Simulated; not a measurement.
in.yaml

```yaml
crystal:
  periodic: [false, false, false]
  atoms:
    - {symbol: Al, position_ang: [-0.616249, 0.000000, 1.141195]}
    - {symbol: Al, position_ang: [0.611527, 0.000000, -1.237578]}
    - {symbol: H, position_ang: [0.126410, 0.000000, 2.580071]}
basis:
  gaussian: {orbitals: cc-pVDZ}
magnetization: {spin_polarized: false, initial_magnetization: 1}
correlation: {method: ccsdt_q, electrons: outside_noble_gas}
```

```sh
$ dft run in.yaml --threads 1 --pin off --events-out ev --progress --plain --max-ram 2393MiB
```

The program prints:

```
757 factors; integrals over basis functions are off by at most 1.5e-7 eV
mean field evaluation 1: about -13178.7679 eV, gradient 7.5e0 eV
mean field evaluation 2: about -13178.7697 eV, gradient 7.5e0 eV
mean field evaluation 4: about -13179.3850 eV, gradient 9.8e-1 eV
mean field evaluation 8: about -13179.3990 eV, gradient 3.8e-3 eV
mean field evaluation 16: about -13179.4110 eV, gradient 1.8e-1 eV
mean field evaluation 32: about -13179.3987 eV, gradient 4.7e-2 eV
mean field evaluation 64: about -13179.5555 eV, gradient 3.7e-3 eV
mean field evaluation 96: about -13179.2502 eV, gradient 1.6e0 eV
mean field evaluation 128: about -13178.6348 eV, gradient 3.1e0 eV
mean field evaluation 160: about -13177.2505 eV, gradient 5.0e-2 eV
...
cycle  17  -3.78052547 eV  change   -3.8e-5 eV  update   2.6e-5
cycle  18  -3.78054878 eV  change   -2.3e-5 eV  update   1.6e-5
cycle  19  -3.78056399 eV  change   -1.5e-5 eV  update   1.2e-5
cycle  20  -3.78056136 eV  change    2.6e-6 eV  update   7.8e-6
cycle  21  -3.78055215 eV  change    9.2e-6 eV  update   4.6e-6
cycle  22  -3.78054901 eV  change    3.1e-6 eV  update   2.9e-6
cycle  23  -3.78054924 eV  change   -2.3e-7 eV  update   1.8e-6
cycle  24  -3.78055061 eV  change   -1.4e-6 eV  update   1.2e-6
cycle  25  -3.78055184 eV  change   -1.2e-6 eV  update   7.3e-7
cycle  26  -3.78055207 eV  change   -2.3e-7 eV  update   4.6e-7
perturbative correction -0.00845729 eV, -0.0003107995 hartree
Total energy: -13183.34449750 eV, -484.4789742912 hartree
```

For the same geometry and basis UCCSDT(Q) lies 0.1 meV lower.

Ran on 1 thread of Arm Neoverse V1, shared host: 13 s wall, 0.17 GiB peak host memory.
